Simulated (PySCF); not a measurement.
# Structure from 2D NMR

Compound of formula C₅H₆O. Correlations simulated from computed shifts and the bond graph:

HSQC (one-bond C–H):
| δH | δC |
| --- | --- |
| 7.43 | 145.8 |
| 6.52 | 117.2 |
| 6.28 | 113.5 |
| 2.43 | 16.4 |

COSY cross peaks (H two or three bonds apart, from the bond graph; peaks can be absent where the dihedral angle is near 90°):
| δH | δH |
| --- | --- |
| 7.43 | 6.52 |
| 6.52 | 6.28 |

HMBC (two and three bonds, from the bond graph):
| δH | δC |
| --- | --- |
| 7.43 | 157.1, 117.2, 113.5 |
| 6.52 | 157.1, 145.8, 113.5 |
| 6.28 | 157.1, 145.8, 117.2, 16.4 |
| 2.43 | 157.1, 113.5 |

Carbons without hydrogens: δ 157.1.

[PySCF: σ from GIAO-PBE0/pcSseg-1; coordinates at the GFN2-xTB level; one computed conformer; no relativistic terms; averaged over atoms made equivalent by symmetry, fast rotation or ring inversion; no solvent]

δ = σ(ref) − σ, references computed at the same level: TMS for $^{1}$H (31.72 ppm), $^{13}$C (186.93 ppm).

Exchangeable hydrogens are left out of these lists.

**Question.** Which molecule is this?

**Answer.** SMILES Cc1ccco1.

Numbering as in the mapped SMILES `[CH3:1][c:2]1[cH:3][cH:4][cH:5][o:6]1`. Each H is labelled by its parent atom.

δC 157.1 is C2, a substituted aromatic carbon next to the ring oxygen. δC 145.8 is C5, an aromatic CH next to the ring oxygen (δH 7.43). δC 117.2 is C4, an aromatic CH (δH 6.52). δC 113.5 is C3, an aromatic CH (δH 6.28). δC 16.4 is C1, a methyl carbon on an aromatic ring (δH 2.43). HMBC from δH 7.43 reaches the proton-free carbon C2. HMBC from δH 6.52 reaches the proton-free carbon C2. HMBC from δH 6.28 reaches the proton-free carbon C2. HMBC from δH 2.43 reaches the proton-free carbon C2. COSY links 7.43–6.52, 6.52–6.28.

The data come from this structure; uniqueness wasn't tested.

Shifts are as computed. Against solution values, carbons near 30 ppm lie about +3 ppm off and those near 130 ppm about +5 ppm. Of 246 compounds with measured shifts, 49 miss one by over three times the rms of a fit or turn the order of signals round; such compounds aren't used in these exercises.

Timing: the PBE0/pcSseg-1 NMR shielding run behind this (12 atoms in its input) took 11 s of wall time on one thread of Intel Xeon at 2.3 GHz, with a peak memory of 0.67 GiB. The host was shared with other jobs, which can slow a run.
